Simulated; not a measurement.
Elastic constant C44 (GPa) of 34 elemental solids other than molecular ones, computed with PBE (plane waves, PAW) and with r²SCAN (plane waves, PAW). The set holds measured phases with no doubt noted on the run or the magnetic state but for the caveats below. 7 more of the class have both values but aren't in it, for one of these reasons: built or high-temperature cells, doubts on the run or the magnetic state, unlike cells, values of zero, layered or molecular crystals. Solids without a value at one level (not run, failed, or a magnetic order lost), or held back for tests, aren't counted.

Every twentieth of the way through the set, in order of the shift (worked out from unrounded values):

| solid | PBE | r²SCAN | shift (%) |
|---|---|---|---|
| body-centred tetragonal In | 5.70 | 3.92 | -31 |
| double-hcp La | 14.8 | 12.3 | -17.4 |
| bcc Cs | 1.37 | 1.23 | -10.5 |
| bcc Ba | 10.4 | 9.36 | -10.3 |
| bcc Rb | 2.00 | 1.87 | -6.2 |
| fcc Pt | 61.7 | 58.7 | -4.8 |
| bcc Li | 11.6 | 11.3 | -2.3 |
| hcp Tl | 7.22 | 7.18 | -0.5 |
| hcp Re | 161 | 164 | +1.7 |
| hcp Tc | 137 | 140 | +2.6 |
| bcc Na | 6.30 | 6.49 | +2.9 |
| diamond | 558 | 587 | +5.2 |
| hcp Ru | 188 | 200 | +6.6 |
| fcc Rh | 185 | 197 | +6.8 |
| fcc Ir | 256 | 277 | +8.3 |
| diamond-structure Si | 74.2 | 81.4 | +9.7 |
| fcc Cu | 80.6 | 93.7 | +16.2 |
| fcc Ca | 14.6 | 17.4 | +19.0 |
| hcp Zr | 26.6 | 34.4 | +30 |
| hcp Zn | 32.1 | 43.6 | +36 |
| hcp Cd | 8.52 | 16.6 | +95 |

The shift from PBE to r²SCAN has a median of +3.9 %, and eight in ten lie between -10.4 % and +27 %; r²SCAN is the larger in 21 of 34. Each level is at its own cell, so the shift holds the change of volume too.

The program's runs of these crystals have no spin polarisation. A magnetic state wasn't tried for fcc Pd, hcp Sc, fcc Pt, hcp Ti, hcp Y, fcc Rh with meta-GGA or hybrid levels, which favour moments.

Spin–orbit coupling is left out, also for the solids with elements from indium on (body-centred tetragonal In, fcc Pt, hcp Os, bcc Ba, double-hcp La, hcp Tl, fcc Ir, hcp Re, bcc Cs, fcc Pb and 1 more); its size isn't shown.

Each level is taken at its own relaxed cell. The program's density-functional and Hartree–Fock values are scalar-relativistic unless marked +SOC, with PAW data made under PBE.
